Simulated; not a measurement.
**SiO+ (quartet): trial inputs and their diagnosis at distance Si1–O2 = 2.366 Å**

3 inputs are run for SiO+ (quartet) as typed; the log has to tell whether the result can be used and what must change.

Program: an electronic-structure code, Gaussian basis. Level of theory: the settings change from run to run. These are calculated values, not measurements.

19 further runs of the same task are left out: 12 that didn't finish, 7 set aside as unsound or not needed.

## Step 1: What is computed

The geometry derives from a PBE0/def2-TZVP stationary point (not a proven minimum). One bond is set to the value named and the two fragments are kept rigid.

2 atoms, charge 1, spin multiplicity 4.

Atoms are counted from 1 here; the program's logs count them from 0.

No contacts short enough for the rule that draws bonds.

Geometry (Å):

```xyz
2

Si    0.0000    0.0000    0.0000
O     0.0000    0.0000    2.3660
```

## Step 2: Try 1

in.yaml reads:

```yaml
crystal:
  periodic: [false, false, false]
  atoms:
    - {symbol: Si, position_ang: [0.000000, 0.000000, 0.000000]}
    - {symbol: O, position_ang: [0.000000, 0.000000, 2.366000]}
basis:
  gaussian: {orbitals: STO-3G}
total_charge: 1
magnetization: {spin_polarized: false, initial_magnetization: 3}
correlation: {method: fic_mrcisd_q, electrons: all, active_space: {window: {electrons: 5, orbitals: 5}, states: [{multiplicity: 4, weights: [1, 1]}], root: 2}}
```

Started as:

```sh
> dft run in.yaml --threads 1 --pin off --events-out ev --progress --plain --max-ram 2393MiB
```

Log:

```text
Error: the active space averages no state 2, counted from zero
```

Wall time 0.03 s (1 thread of Intel Xeon 6975P-C, shared host).

Diagnosis: The run was refused. The root asked for lies beyond the states averaged. Cure: average more states or name a lower root.

## Step 3: Try 2

in.yaml reads:

```yaml
crystal:
  periodic: [false, false, false]
  atoms:
    - {symbol: Si, position_ang: [0.000000, 0.000000, 0.000000]}
    - {symbol: O, position_ang: [0.000000, 0.000000, 2.366000]}
basis:
  gaussian: {orbitals: aug-cc-pVDZ}
total_charge: 1
magnetization: {spin_polarized: true, initial_magnetization: 4}
correlation: {method: ccsd_t, electrons: all, diis_vectors: 12}
scf: {lower_state_search: off}
```

Same command.

Log:

```text
Error: a molecule whose nuclei and cores have a total charge of 22 cannot have a net charge of 1 together with 4 unpaired electrons
```

It took 0.03 s on 1 thread of Intel Xeon 6975P-C, shared host.

What is wrong: The run was refused. The number of unpaired electrons doesn't fit the electron count. To mend it, make charge and initial_magnetization agree.

## Step 4: Try 3

in.yaml reads:

```yaml
crystal:
  periodic: [false, false, false]
  atoms:
    - {symbol: Si, position_ang: [0.000000, 0.000000, 0.000000]}
    - {symbol: O, position_ang: [0.000000, 0.000000, 2.366000]}
basis:
  gaussian: {orbitals: "6-31++G**"}
total_charge: 1
magnetization: {spin_polarized: false, initial_magnetization: 3}
correlation: {method: caspt2, electrons: all}
scf: {lower_state_search: full}
output: {forces: true}
```

Same command.

Log:

```text
Error: YAML parse error: error: line 10 column 23: unknown variant `caspt2`, expected one of mp2, rpa, ccsd, ccsd_t, bccd, bccd_t, ccsdt, ccsdt_q, ccsdt_q_b, ccsdtq, fci, sc_nevpt2, fic_nevpt4_sd, fic_mrcisd_q, fic_mrcisd_q_relaxed
  --> <input>:10:23
   |
 8 | total_charge: 1
 9 | magnetization: {spin_polarized: false, initial_magnetization: 3}
10 | correlation: {method: caspt2, electrons: all}
   |                       ^ unknown variant `caspt2`, expected one of mp2, rpa, ccsd, ccsd_t, bccd, bccd_t, ccsdt, ccsdt_q, ccsdt_q_b, ccsdtq, fci, sc_nevpt2, fic_nevpt4_sd, fic_mrcisd_q, fic_mrcisd_q_relaxed
11 | scf: {lower_state_search: full}
12 | output: {forces: true}
   |
```

Run time: 0.03 s. Hardware: 1 thread of Intel Xeon 6975P-C, shared host.

**Diagnosis.** The run was refused. The method's name isn't one that the program knows. Fix: name one from the list in the message.

## Step 5: How the runs ended

```tsv
try	level	ended	cause	time
1	MRCISD+Q(5,5)/STO-3G	refused	the root asked for lies beyond the states averaged	0.03 s
2	CCSD(T) on UHF/aug-cc-pVDZ	refused	the number of unpaired electrons doesn't fit the electron count	0.03 s
3	'caspt2'/6-31++G**	refused	the method's name isn't one that the program knows	0.03 s
```

3 refused.
